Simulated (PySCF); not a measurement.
Cartesian coordinates (Å):
SMILES: C=C=CC
```xyz
10

C      2.0777     0.2355    -0.1983
C      0.8432    -0.1758    -0.2300
C     -0.3935    -0.5804    -0.2577
C     -1.5567     0.1658     0.3372
H      2.4882     0.8551    -0.9881
H      2.7415    -0.0289     0.6177
H     -0.6119    -1.5277    -0.7453
H     -2.2992     0.4003    -0.4302
H     -1.2311     1.0969     0.7988
H     -2.0582    -0.4407     1.0960
```
Charge 0, spin multiplicity 1.

Q: Give the HOMO–LUMO gap, LUMO and total energy at the level B3LYP-D3(BJ)/def2-TZVP run with PySCF.

A: 
```yaml
HOMO–LUMO gap: 7.12 eV
LUMO: 0.11 eV
total_energy: -156.0504 Ha
```
